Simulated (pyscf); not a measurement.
`[Cl][CH2][Zn][Cl]` + `[H]` [doublet] → `[CH3][Cl]` + `[Cl][Zn]` [doublet], a substitution at C (doublet surface; C–Zn broken, C–H formed). PySCF, gas phase, ωB97X-D3(BJ)/def2-SVP geometries. Energies in kcal/mol from the separated reactants.

Small-basis levels: PySCF, no dispersion term, spherical d functions. Open shells are spin-unrestricted. 

**Question.** In single points B3LYP/6-31G*+LANL2DZ puts the saddle at 15.5 kcal/mol and the reaction energy at -50.6 kcal/mol. Should these be trusted to within a few kcal/mol? Compare with ωB97M-D3(BJ)/def2-TZVP.

**Answer.** ωB97M-D3(BJ)/def2-TZVP gives ΔE‡ = 22.7 kcal/mol and ΔE = -38.4 kcal/mol. B3LYP/6-31G*+LANL2DZ lies 7.1 kcal/mol under it in the barrier and 12.2 kcal/mol under it in the reaction energy, so on this step it does not hold to within 3.0 kcal/mol. ωB97M-D3(BJ)/def2-TZVP has limits of its own. On the product side the descent ends in a complex (not fully relaxed), 5.1 kcal/mol under the separated species and 64.5 kcal/mol under the saddle at ωB97X-D3(BJ)/def2-TZVP. Abstraction by the radical was not located in this set and often lies lower. This is the saddle that the search found; another between the same sides may lie lower. The angle at the attacked C is 178°. The term symbol of open-shell Cl–Zn was not checked; spin-orbit terms are left out. In the def2 sets elements up to Kr have no core potential.
